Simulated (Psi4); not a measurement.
# C5H12O (3-methyl-1-butanol): TPSSh/6-31G(d) (spherical functions)

What is the vertical ionisation energy of C5H12O (3-methyl-1-butanol) at TPSSh/6-31G* (spherical functions)? 

The results are computed with Psi4 1.11.

2 further runs of the same task are left out: 2 set aside as unsound or not needed.

### Step 1. The molecule

The species is C5H12O (18 atoms), meant as a singlet with charge 0. SMILES: `CC(C)CCO`. The shape is that of a PBE0-D4/def2-TZVP optimisation. This is one conformer, not always the lowest.

Some bond lengths: C1–C2 1.521 Å, C2–C3 1.522 Å, C2–C4 1.526 Å, C4–C5 1.517 Å, C5–O6 1.414 Å, C1–H7 1.093 Å, C1–H8 1.095 Å, C1–H9 1.093 Å, C2–H10 1.096 Å, C3–H11 1.092 Å, C3–H12 1.095 Å, C3–H13 1.093 Å, C4–H14 1.098 Å, C4–H15 1.099 Å, C5–H16 1.099 Å, C5–H17 1.092 Å. Some angles: C1–C2–C3 110.7°, C1–C2–C4 110.2°, C3–C2–C4 112.1°, C2–C4–C5 115.2°, C4–C5–O6 113.3°, C1–C2–H10 108.3°, C3–C2–H10 107.9°, C4–C2–H10 107.5°, C2–C1–H7 111.3°, C2–C1–H8 110.8°.

### Step 2. Energy and forces at TPSSh/6-31G(d) (spherical functions)

job.json

```json
{
  "schema_name": "qcschema_input",
  "schema_version": 1,
  "molecule": {
    "schema_name": "qcschema_molecule",
    "schema_version": 2,
    "symbols": ["C", "C", "C", "C", "C", "O", "H", "H", "H", "H", "H", "H", "H", "H", "H", "H", "H", "H"],
    "geometry": [1.25708361, -1.60443417, 3.23730872, -0.30228059, -0.39901567, 1.14396461, -2.20013254, -2.27819712, 0.07812128, 1.43059827, 0.66901974, -0.89969861, 0.11213635, 2.16286714, -2.96070951, -1.30075518, 4.23011414, -2.02799739, 0.0517218, -2.30854613, 4.75950201, 2.34900516, -3.20588258, 2.51237199, 2.59179717, -0.25692716, 4.05741206, -1.3620201, 1.18688029, 1.95182253, -3.45821771, -1.40769478, -1.30581965, -1.23185577, -3.85942546, -0.84206196, -3.38130585, -3.05925873, 1.58130392, 2.48519772, -0.88059348, -1.79011866, 2.8559053, 1.88613564, -0.00676522, 1.5111006, 2.79738048, -4.35782183, -1.24506495, 0.97793327, -3.96802802, -0.16289439, 5.34960679, -1.16280518],
    "molecular_charge": 0,
    "molecular_multiplicity": 1,
    "fix_symmetry": "c1"
  },
  "driver": "gradient",
  "model": {
    "method": "tpssh",
    "basis": "6-31G*"
  },
  "keywords": {
    "puream": true,
    "e_convergence": 1e-09,
    "d_convergence": 1e-08,
    "scf_type": "pk",
    "dft_radial_points": 99,
    "dft_spherical_points": 590,
    "scf_properties": ["QUADRUPOLE", "LOWDIN_CHARGES", "DIPOLE"]
  }
}
```

Launch:

```
$ psi4 --qcschema job.json -n 1 --memory 1600MB
```

stdout:

```text
Psi4 1.11 release

gradient() will perform analytic gradient computation.

   => Loading Basis Set <=

    Name: 6-31G*
    Role: ORBITAL
    Keyword: BASIS

         ---------------------------------------------------------
                                   SCF
                              RKS Reference
                        1 Threads,   1525 MiB Core
         ---------------------------------------------------------

  ==> Geometry <==

    Molecular point group: c1
    Full point group: C1

    Geometry (in Bohr), charge = 0, multiplicity = 1:

       Center              X                  Y                   Z               Mass
    ------------   -----------------  -----------------  -----------------  -----------------
         C            1.441277102321    -2.143220450995     3.507599940533    12.000000000000
         C           -0.118087097679    -0.937801950995     1.414255830533    12.000000000000
         C           -2.015939047679    -2.816983400995     0.348412500533    12.000000000000
         C            1.614791762321     0.130233459005    -0.629407389467    12.000000000000
         C            0.296329842321     1.624080859005    -2.690418289467    12.000000000000
         O           -1.116561687679     3.691327859005    -1.757706169467    15.994914619570
         H            0.235915292321    -2.847332410995     5.029793230533     1.007825032230
         H            2.533198652321    -3.744668860995     2.782663210533     1.007825032230
         H            2.775990662321    -0.795713440995     4.327703280533     1.007825032230
         H           -1.177826607679     0.648094009005     2.222113750533     1.007825032230
         H           -3.274024217679    -1.946481060995    -1.035528429467     1.007825032230
         H           -1.047662277679    -4.398211740995    -0.571770739467     1.007825032230
         H           -3.197112357679    -3.598045010995     1.851595140533     1.007825032230
         H            2.669391212321    -1.419379760995    -1.519827439467     1.007825032230
         H            3.040098792321     1.347349359005     0.263526000533     1.007825032230
         H            1.695294092321     2.258594199005    -4.087530609467     1.007825032230
         H           -1.060871457679     0.439146989005    -3.697736799467     1.007825032230
         H            0.021299102321     4.810820509005    -0.892513959467     1.007825032230

  Running in c1 symmetry.

  Rotational constants: A =      0.19068  B =      0.06763  C =      0.06086 [cm^-1]
  Rotational constants: A =   5716.35914  B =   2027.49599  C =   1824.58719 [MHz]
  Nuclear repulsion =  259.440690908004569

  Charge       = 0
  Multiplicity = 1
  Electrons    = 50
  Nalpha       = 25
  Nbeta        = 25

  ==> Algorithm <==

  SCF Algorithm Type is PK.
  DIIS enabled.
  MOM disabled.
  Fractional occupation disabled.
  Guess Type is SAD.
  Energy threshold   = 1.00e-09
  Density threshold  = 1.00e-08
  Integral threshold = 1.00e-12

  ==> Primary Basis <==

  Basis Set: 6-31G*
    Blend: 6-31G*
    Number of shells: 60
    Number of basis functions: 108
    Number of Cartesian functions: 114
    Spherical Harmonics?: true
    Max angular momentum: 2

  ==> DFT Potential <==

   => LibXC <=

    Version 7.1.2

   => Composite Functional: TPSSH <=

    TPSSh Hyb-GGA Exchange-Correlation Functional

    Deriv               =              1
    GGA                 =           TRUE
    Meta                =           TRUE

    Exchange Hybrid     =           TRUE
    MP2 Hybrid          =          FALSE

   => Exchange Functionals <=

    0.9000   Tao, Perdew, Staroverov & Scuseria

   => Exact (HF) Exchange <=

    0.1000               HF

   => Correlation Functionals <=

    1.0000   Tao, Perdew, Staroverov & Scuseria

   => LibXC Density Thresholds  <==

    XC_HYB_MGGA_XC_TPSSH:  1.00E-15

   => Molecular Quadrature <=

    Radial Scheme          =       TREUTLER
    Pruning Scheme         =           NONE
    Nuclear Scheme         =       TREUTLER

    Blocking Scheme        =         OCTREE
    BS radius alpha        =              1
    Pruning alpha          =              1
    Radial Points          =             99
    Spherical Points       =            590
    Total Points           =         969064
    Total Blocks           =           6595
    Max Points             =            256
    Max Functions          =            106
    Weights Tolerance      =       1.00E-15

  ==> Integral Setup <==

  Using in-core PK algorithm.
   Calculation information:
      Number of atoms:                  18
      Number of AO shells:              60
      Number of primitives:            138
      Number of atomic orbitals:       114
      Number of basis functions:       108

      Integral cutoff                 1.00e-12
      Number of threads:                 1

  Performing in-core PK
  Using 34650882 doubles for integral storage.
  We computed 1503476 shell quartets total.
  Whereas there are 1675365 unique shell quartets.

  ==> DiskJK: Disk-Based J/K Matrices <==

    J tasked:                  Yes
    K tasked:                  Yes
    wK tasked:                  No
    Memory [MiB]:             1037
    Schwarz Cutoff:          1E-12

  Cached 1.7% of DFT collocation blocks in 0.102 [GiB].

  Minimum eigenvalue in the overlap matrix is 4.1975478818E-03.
  Reciprocal condition number of the overlap matrix is 7.3310998726E-04.
    Using symmetric orthogonalization.

  ==> Pre-Iterations <==

  SCF Guess: Superposition of Atomic Densities via on-the-fly atomic UHF (no occupation information).

   -------------------------
    Irrep   Nso     Nmo
   -------------------------
     A        108     108
   -------------------------
    Total     108     108
   -------------------------

  ==> Iterations <==

                        Total Energy        Delta E     RMS |[F,P]|

   @RKS iter SAD:  -272.21681967903299   -2.72217e+02   0.00000e+00
   @RKS iter   1:  -272.47799069000803   -2.61171e-01   9.16589e-03 DIIS/ADIIS
   @RKS iter   2:  -272.17546257921003    3.02528e-01   1.15369e-02 DIIS/ADIIS
   @RKS iter   3:  -272.97960815568354   -8.04146e-01   1.00083e-03 DIIS/ADIIS
   @RKS iter   4:  -272.98329122769906   -3.68307e-03   5.30565e-04 DIIS/ADIIS
   @RKS iter   5:  -272.98462922174178   -1.33799e-03   1.08466e-04 DIIS/ADIIS
   @RKS iter   6:  -272.98468069098936   -5.14692e-05   3.81023e-05 DIIS
   @RKS iter   7:  -272.98468829034505   -7.59936e-06   3.56102e-06 DIIS
   @RKS iter   8:  -272.98468836505089   -7.47058e-08   9.21222e-07 DIIS
   @RKS iter   9:  -272.98468836985342   -4.80253e-09   2.64081e-07 DIIS
   @RKS iter  10:  -272.98468837023887   -3.85455e-10   6.01626e-08 DIIS
   @RKS iter  11:  -272.98468837025848   -1.96110e-11   1.21401e-08 DIIS
   @RKS iter  12:  -272.98468837025962   -1.13687e-12   3.09411e-09 DIIS
  Energy and wave function converged.

  ==> Post-Iterations <==

   Electrons on quadrature grid:
      Ntotal   =   50.0000092260 ; deviation = 9.226e-06

    Orbital Energies [Eh]
    ---------------------

    Doubly Occupied:

       1A    -19.056197     2A    -10.154928     3A    -10.113060
       4A    -10.109157     5A    -10.100679     6A    -10.098715
       7A     -0.990330     8A     -0.785670     9A     -0.703135
      10A     -0.660237    11A     -0.607042    12A     -0.539534
      13A     -0.471217    14A     -0.449674    15A     -0.430895
      16A     -0.406775    17A     -0.398792    18A     -0.367636
      19A     -0.360857    20A     -0.343797    21A     -0.317853
      22A     -0.307320    23A     -0.302735    24A     -0.288238
      25A     -0.238502

    Virtual:

      26A      0.073469    27A      0.105444    28A      0.124464
      29A      0.133008    30A      0.139137    31A      0.153822
      32A      0.169875    33A      0.179293    34A      0.185336
      35A      0.191979    36A      0.202643    37A      0.218796
      38A      0.229020    39A      0.239676    40A      0.253138
      41A      0.267842    42A      0.287357    43A      0.504501
      44A      0.516683    45A      0.523382    46A      0.538511
      47A      0.563146    48A      0.594864    49A      0.638648
      50A      0.650806    51A      0.673682    52A      0.731290
      53A      0.734514    54A      0.757835    55A      0.787731
      56A      0.809267    57A      0.844699    58A      0.881447
      59A      0.891221    60A      0.901971    61A      0.912777
      62A      0.922869    63A      0.926517    64A      0.938113
      65A      0.955568    66A      0.970033    67A      0.984713
      68A      0.999352    69A      1.028577    70A      1.040160
      71A      1.067681    72A      1.109338    73A      1.171151
      74A      1.289287    75A      1.388654    76A      1.439360
      77A      1.480170    78A      1.532675    79A      1.599351
      80A      1.659554    81A      1.677390    82A      1.702646
      83A      1.756531    84A      1.801523    85A      1.840977
      86A      1.879669    87A      1.889486    88A      1.962033
      89A      2.002468    90A      2.036413    91A      2.091896
      92A      2.113836    93A      2.135542    94A      2.152503
      95A      2.262483    96A      2.273312    97A      2.289899
      98A      2.317108    99A      2.386053   100A      2.412861
     101A      2.468917   102A      2.539558   103A      2.552973
     104A      2.568786   105A      2.704698   106A      2.757359
     107A      2.775150   108A      2.857300

    Final Occupation by Irrep:
              A
    DOCC [    25 ]
    NA   [    25 ]
    NB   [    25 ]

  @RKS Final Energy:  -272.98468837025962

   => Energetics <=

    Nuclear Repulsion Energy =            259.4406909080045693
    One-Electron Energy =                -882.6043897589523795
    Two-Electron Energy =                 386.6770318652358469
    DFT Exchange-Correlation Energy =     -36.4980213845475419
    Empirical Dispersion Energy =           0.0000000000000000
    VV10 Nonlocal Energy =                  0.0000000000000000
    Total Energy =                       -272.9846883702595619

Computation Completed

Properties will be evaluated at   0.000000,   0.000000,   0.000000 [a0]

Properties computed using the SCF density matrix

 Multipole Moments:

 ------------------------------------------------------------------------------------
     Multipole            Electronic (a.u.)      Nuclear  (a.u.)        Total (a.u.)
 ------------------------------------------------------------------------------------

 L = 1.  Multiply by 2.5417464519 to convert [e a0] to [Debye]
 Dipole X            :         -1.0185319            1.5914328            0.5729009
 Dipole Y            :          4.5548216           -4.5773533           -0.0225316
 Dipole Z            :         -2.1845971            2.3134928            0.1288958
 Magnitude           :                                                    0.5876540

 L = 2.  Multiply by 1.3450342976 to convert [e a0^2] to [Debye ang]
 Quadrupole XX       :       -151.3913096          121.0495533          -30.3417563
 Quadrupole XY       :          2.1629752            0.5072570            2.6702322
 Quadrupole XZ       :        -40.5662398           39.3552902           -1.2109496
 Quadrupole YY       :       -325.5025704          296.9144749          -28.5880955
 Quadrupole YZ       :        180.6328395         -179.0808722            1.5519674
 Quadrupole ZZ       :       -281.7841101          252.1654339          -29.6186762
 Traceless XX        :        101.5013538         -102.3269341           -0.8255803
 Traceless YY        :        -72.6099071           73.5379876            0.9280805
 Traceless ZZ        :        -28.8914467           28.7889465           -0.1025002

 ------------------------------------------------------------------------------------
  Lowdin Charges: (a.u.)
   Center  Symbol    Alpha    Beta     Spin     Total
       1     C     3.18095  3.18095  0.00000 -0.36190
       2     C     3.07027  3.07027  0.00000 -0.14054
       3     C     3.18219  3.18219  0.00000 -0.36438
       4     C     3.12693  3.12693  0.00000 -0.25385
       5     C     3.05650  3.05650  0.00000 -0.11300
       6     O     4.20694  4.20694  0.00000 -0.41389
       7     H     0.43753  0.43753  0.00000  0.12494
       8     H     0.43906  0.43906  0.00000  0.12188
       9     H     0.43885  0.43885  0.00000  0.12229
      10     H     0.43737  0.43737  0.00000  0.12525
      11     H     0.43566  0.43566  0.00000  0.12868
      12     H     0.43963  0.43963  0.00000  0.12074
      13     H     0.43678  0.43678  0.00000  0.12645
      14     H     0.43783  0.43783  0.00000  0.12434
      15     H     0.44229  0.44229  0.00000  0.11542
      16     H     0.44789  0.44789  0.00000  0.10422
      17     H     0.43801  0.43801  0.00000  0.12398
      18     H     0.34531  0.34531  0.00000  0.30937

  Total alpha = 25.00000, Total beta = 25.00000, Total charge =  0.00000

	total time  =        145 seconds =       2.42 minutes

         ------------------------------------------------------------
                                   SCF GRAD
         ------------------------------------------------------------

  ==> Geometry <==

    Molecular point group: c1
    Full point group: C1

    Geometry (in Bohr), charge = 0, multiplicity = 1:

       Center              X                  Y                   Z               Mass
    ------------   -----------------  -----------------  -----------------  -----------------
         C            1.441277102321    -2.143220450995     3.507599940533    12.000000000000
         C           -0.118087097679    -0.937801950995     1.414255830533    12.000000000000
         C           -2.015939047679    -2.816983400995     0.348412500533    12.000000000000
         C            1.614791762321     0.130233459005    -0.629407389467    12.000000000000
         C            0.296329842321     1.624080859005    -2.690418289467    12.000000000000
         O           -1.116561687679     3.691327859005    -1.757706169467    15.994914619570
         H            0.235915292321    -2.847332410995     5.029793230533     1.007825032230
         H            2.533198652321    -3.744668860995     2.782663210533     1.007825032230
         H            2.775990662321    -0.795713440995     4.327703280533     1.007825032230
         H           -1.177826607679     0.648094009005     2.222113750533     1.007825032230
         H           -3.274024217679    -1.946481060995    -1.035528429467     1.007825032230
         H           -1.047662277679    -4.398211740995    -0.571770739467     1.007825032230
         H           -3.197112357679    -3.598045010995     1.851595140533     1.007825032230
         H            2.669391212321    -1.419379760995    -1.519827439467     1.007825032230
         H            3.040098792321     1.347349359005     0.263526000533     1.007825032230
         H            1.695294092321     2.258594199005    -4.087530609467     1.007825032230
         H           -1.060871457679     0.439146989005    -3.697736799467     1.007825032230
         H            0.021299102321     4.810820509005    -0.892513959467     1.007825032230

  Nuclear repulsion =  259.440690908004569

  ==> Basis Set <==

  Basis Set: 6-31G*
    Blend: 6-31G*
    Number of shells: 60
    Number of basis functions: 108
    Number of Cartesian functions: 114
    Spherical Harmonics?: true
    Max angular momentum: 2

  ==> DirectJKGrad: Integral-Direct SCF Gradients <==

    Gradient:                    1
    J tasked:                  Yes
    K tasked:                  Yes
    wK tasked:                  No
    Integrals threads:           1
    Schwarz Cutoff:          1E-12

  ==> DFT Potential <==

   => LibXC <=

    Version 7.1.2

   => Composite Functional: TPSSH <=

    TPSSh Hyb-GGA Exchange-Correlation Functional

    Deriv               =              1
    GGA                 =           TRUE
    Meta                =           TRUE

    Exchange Hybrid     =           TRUE
    MP2 Hybrid          =          FALSE

   => Exchange Functionals <=

    0.9000   Tao, Perdew, Staroverov & Scuseria

   => Exact (HF) Exchange <=

    0.1000               HF

   => Correlation Functionals <=

    1.0000   Tao, Perdew, Staroverov & Scuseria

   => LibXC Density Thresholds  <==

    XC_HYB_MGGA_XC_TPSSH:  1.00E-15

   => Molecular Quadrature <=

    Radial Scheme          =       TREUTLER
    Pruning Scheme         =           NONE
    Nuclear Scheme         =       TREUTLER

    Blocking Scheme        =         OCTREE
    BS radius alpha        =              1
    Pruning alpha          =              1
    Radial Points          =             99
    Spherical Points       =            590
    Total Points           =         969064
    Total Blocks           =           6595
    Max Points             =            256
    Max Functions          =            106
    Weights Tolerance      =       1.00E-15

  -Total Gradient:
     Atom            X                  Y                   Z
    ------   -----------------  -----------------  -----------------
       1       -0.002771975652     0.002440517093    -0.003747804170
       2        0.002905197014    -0.004278568146    -0.002148743971
       3        0.003369835329     0.003749549472     0.001709621343
       4       -0.005894875300     0.001680328724     0.000101026098
       5       -0.002039189965     0.001004407609     0.006260231978
       6        0.014260913374     0.000570190091     0.002462005718
       7        0.001385318033     0.000887108014    -0.001994989751
       8       -0.001331235678     0.001819147708     0.000565168046
       9       -0.001682806241    -0.001546995208    -0.001137169999
      10        0.000980837260    -0.001753027058    -0.000439016299
      11        0.001605693993    -0.000974534435     0.001614913146
      12       -0.000844302285     0.001910455165     0.001085041604
      13        0.001552889288     0.001068773046    -0.001767550078
      14       -0.001367066512     0.001625167822     0.000821771682
      15       -0.001721890438    -0.001445492728    -0.000832973567
      16       -0.001831451656    -0.000569806292     0.002022567369
      17        0.001415733218     0.000080361663     0.000625328043
      18       -0.007992517465    -0.006266543377    -0.005198667480

	total time  =         21 seconds =       0.35 minutes

    Psi4 run time: 0:02:45.25
```

Run time: 2.8 min. Hardware: 1 thread of Intel Xeon Platinum 8375C at 2.90GHz (Ice Lake), shared host; peak memory 0.67 GiB.

(Continued in part 2 of 2.)
